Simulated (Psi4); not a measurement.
# NaSH (SMILES [Na][SH]): CCSD(T)/def2-TZVP (sweep point 7)

Aim: the energy change on altering one bond length of NaSH at CCSD(T)/def2-TZVP (sweep point 7), from 2 runs. The job is set up through a Python script.

Program for the calculation: Psi4 1.11.

## Step 1: The structure to begin with

NaSH has 3 atoms, charge 0, and is taken as a singlet. SMILES: `[Na][SH]`. The shape is that of a PBE0-D4/def2-TZVP optimisation.

Bond lengths: Na1–S2 2.475 Å, S2–H3 1.345 Å. Angles: Na1–S2–H3 93.6°.

## Step 2: The energy at CCSD(T)/def2-TZVP (sweep point 7)

hnas.py

```python
import psi4

psi4.set_memory('1600 MB')
psi4.set_num_threads(1)
psi4.core.set_output_file('output.dat', False)

m = psi4.geometry("""
0 1
Na     1.522800    -0.206700     0.802700
S     -0.548100     0.679300    -0.223400
H     -0.985700    -0.537400    -0.592500
units angstrom
symmetry c1
""")

options = {'basis': 'def2-TZVP', 'puream': True, 'scf_type': 'pk', 'num_frozen_docc': 6}
psi4.set_options(options)

e_tot, wfn = psi4.energy("ccsd(t)", molecule=m, return_wfn=True)
print('E =', round(e_tot, 9))
for k, v in sorted(psi4.core.scalar_variables().items()):
    print(f'{k:45s} {v:18.10f}')
```

Started as:

```
$ python hnas.py
```

output.dat:

```text
[...]
  Running in c1 symmetry.
[...]
  Nuclear repulsion =   45.938957895791965
[...]
  Multiplicity = 1
[...]
  Nalpha       = 14
  Nbeta        = 14
[...]
    Number of basis functions: 75
[...]
   @RHF iter   1:  -559.93858341523503   -4.37065e-01   4.84791e-03 ADIIS/DIIS
[...]
   @RHF iter  11:  -560.01230696776770   -9.77707e-12   6.70070e-09 DIIS
[...]
    Orbital Energies [Eh]
    ---------------------
    Doubly Occupied:
       1A    -91.842714     2A    -40.492793     3A     -8.847893
       4A     -6.529620     5A     -6.528349     6A     -6.528088
       7A     -2.814972     8A     -1.537537     9A     -1.537268
      10A     -1.536910    11A     -0.837109    12A     -0.441990
      13A     -0.301171    14A     -0.284194
[...]
  @RHF Final Energy:  -560.01230696776770
   => Energetics <=
    Nuclear Repulsion Energy =             45.9389578957919653
    One-Electron Energy =                -871.7813115435367308
    Two-Electron Energy =                 265.8300466799771584
    Total Energy =                       -560.0123069677675858
[...]
 Multipole Moments:
 ------------------------------------------------------------------------------------
     Multipole            Electronic (a.u.)      Nuclear  (a.u.)        Total (a.u.)
 ------------------------------------------------------------------------------------
 L = 1.  Multiply by 2.5417464519 to convert [e a0] to [Debye]
 Dipole X            :          5.9261406           -2.7123954            3.2137452
 Dipole Y            :         -1.1475594           -0.3023417           -1.4499011
 Dipole Z            :          0.0000000           -0.0000000            0.0000000
 Magnitude           :                                                    3.5256732
[...]
      * MP2 total energy                      = -560.362347461894728
[...]
      * CCSD total energy                     = -560.387382606568167
[...]
      * CCSD(T) total energy                  = -560.398303070782731
```

Standard output:

```text
E = -560.398303071
(T) CORRECTION ENERGY                              -0.0109204642
CC D1 DIAGNOSTIC                                    0.0254450933
CC D2 DIAGNOSTIC                                    0.1596429032
CC NEW D1 DIAGNOSTIC                                0.0254450933
CC T1 DIAGNOSTIC                                    0.0092326263
CCSD CORRELATION ENERGY                            -0.3750756388
CCSD DOUBLES ENERGY                                -0.3750756388
CCSD ITERATIONS                                    15.0000000000
CCSD OPPOSITE-SPIN CORRELATION ENERGY              -0.2893413320
CCSD SAME-SPIN CORRELATION ENERGY                  -0.0857343068
CCSD SINGLES ENERGY                                 0.0000000000
CCSD TOTAL ENERGY                                -560.3873826066
CCSD(T) CORRELATION ENERGY                         -0.3859961030
CCSD(T) TOTAL ENERGY                             -560.3983030708
CURRENT CORRELATION ENERGY                         -0.3859961030
CURRENT ENERGY                                   -560.3983030708
CURRENT REFERENCE ENERGY                         -560.0123069678
DD SOLVATION ENERGY                                 0.0000000000
HF KINETIC ENERGY                                 560.0407478979
HF POTENTIAL ENERGY                             -1120.0530548657
HF TOTAL ENERGY                                  -560.0123069678
HF VIRIAL RATIO                                     1.9999492163
MP2 CORRELATION ENERGY                             -0.3500404941
MP2 DOUBLES ENERGY                                 -0.3500404941
MP2 OPPOSITE-SPIN CORRELATION ENERGY               -0.2611427671
MP2 SAME-SPIN CORRELATION ENERGY                   -0.0888977270
MP2 SINGLES ENERGY                                 -0.0000000000
MP2 TOTAL ENERGY                                 -560.3623474619
NUCLEAR REPULSION ENERGY                           45.9389578958
ONE-ELECTRON ENERGY                              -871.7813115435
PCM POLARIZATION ENERGY                             0.0000000000
PE ENERGY                                           0.0000000000
SCF ITERATION ENERGY                             -560.0123069678
SCF ITERATIONS                                     11.0000000000
SCF TOTAL ENERGY                                 -560.0123069678
TWO-ELECTRON ENERGY                               265.8300466800
```

Run time: 7.8 s. Hardware: 1 thread of AMD EPYC 9R45 (Zen 5), shared host; peak memory 0.42 GiB.

## Step 3: The distorted shape, same level

job.py

```python
import psi4

psi4.set_memory(1600000000)
psi4.set_num_threads(1)
psi4.core.set_output_file('run.log', False)

geom = psi4.geometry("""
0 1
Na     1.741607     0.401671     0.987256
S     -0.329293     1.287671    -0.038844
H     -0.985700    -0.537400    -0.592500
symmetry c1
""")

psi4.set_options({
    'basis': 'def2-TZVP',
    'puream': True,
    'scf_type': 'pk',
    'num_frozen_docc': 6,
})

e = psi4.energy('ccsd(t)')
print(f'ccsd(t) energy: {e:.10f} Eh')
```

Started as:

```
$ python job.py
```

run.log:

```text
[...]
  Running in c1 symmetry.
[...]
  Nuclear repulsion =   43.595390047403058
[...]
  Multiplicity = 1
[...]
  Nalpha       = 14
  Nbeta        = 14
[...]
    Number of basis functions: 75
[...]
   @RHF iter   1:  -559.78557077201935   -5.67935e-01   5.65581e-03 ADIIS/DIIS
[...]
   @RHF iter  13:  -559.92181228188326   -1.59162e-12   3.58590e-09 DIIS
[...]
    Orbital Energies [Eh]
    ---------------------
    Doubly Occupied:
       1A    -91.888871     2A    -40.498878     3A     -8.887994
       4A     -6.568766     5A     -6.567473     6A     -6.567218
       7A     -2.820886     8A     -1.543533     9A     -1.543295
      10A     -1.543055    11A     -0.798399    12A     -0.355043
      13A     -0.315859    14A     -0.298801
[...]
  @RHF Final Energy:  -559.92181228188326
   => Energetics <=
    Nuclear Repulsion Energy =             43.5953900474030576
    One-Electron Energy =                -866.6382637730721399
    Two-Electron Energy =                 263.1210614437858908
    Total Energy =                       -559.9218122818831489
[...]
 Multipole Moments:
 ------------------------------------------------------------------------------------
     Multipole            Electronic (a.u.)      Nuclear  (a.u.)        Total (a.u.)
 ------------------------------------------------------------------------------------
 L = 1.  Multiply by 2.5417464519 to convert [e a0] to [Debye]
 Dipole X            :          6.4353283           -2.9750292            3.4602992
 Dipole Y            :         -0.1440288           -0.8749430           -1.0189718
 Dipole Z            :         -0.0000000           -0.0000000           -0.0000000
 Magnitude           :                                                    3.6072114
[...]
      * MP2 total energy                      = -560.277655403397148
[...]
      * CCSD total energy                     = -560.310369650208827
[...]
      * CCSD(T) total energy                  = -560.323916374935948
```

The script printed:

```text
ccsd(t) energy: -560.3239163749 Eh
```

It took 8.4 s on 1 thread of AMD EPYC 9R45 (Zen 5), shared host; peak memory 0.42 GiB.

## Step 4: What came out

At CCSD(T)/def2-TZVP (sweep point 7), 6 core orbitals frozen:

| quantity | value |
| --- | --- |
| first shape: total energy | -560.39830 Eh |
| first shape: HOMO energy (Hartree–Fock orbitals) | -7.73 eV |
| first shape: LUMO energy (Hartree–Fock orbitals) | -0.38 eV |
| first shape: HOMO–LUMO gap (Hartree–Fock orbitals) | 7.36 eV |
| first shape: correlation energy (6 core orbitals frozen) | -386.0 mEh |
| first shape: (T) correction | -10.92 mEh |
| first shape: T1 diagnostic | 0.009 |
| distorted shape: total energy | -560.32392 Eh |
| distorted shape: HOMO energy (Hartree–Fock orbitals) | -8.13 eV |
| distorted shape: LUMO energy (Hartree–Fock orbitals) | -0.43 eV |
| distorted shape: HOMO–LUMO gap (Hartree–Fock orbitals) | 7.70 eV |
| distorted shape: correlation energy (6 core orbitals frozen) | -402.1 mEh |
| distorted shape: (T) correction | -13.55 mEh |
| distorted shape: T1 diagnostic | 0.017 |
| energy change with the S2–H3 bond stretched from 1.345 to 2.017 Å | 2.024 eV |

In words: One bond (distorted shape) is far stretched, which a spin-restricted single reference describes badly; perturbation theory on it can break down and give far too much correlation. With the S2–H3 bond stretched from 1.345 to 2.017 Å the energy rises by 2.02 eV (195 kJ/mol). The first shape isn't relaxed at this level, so the change isn't measured from a minimum. A restricted reference can't describe the breaking bond well at this length. The triples (first shape) make up 2.8 % of the correlation energy. The triples (distorted shape) make up 3.4 % of the correlation energy.
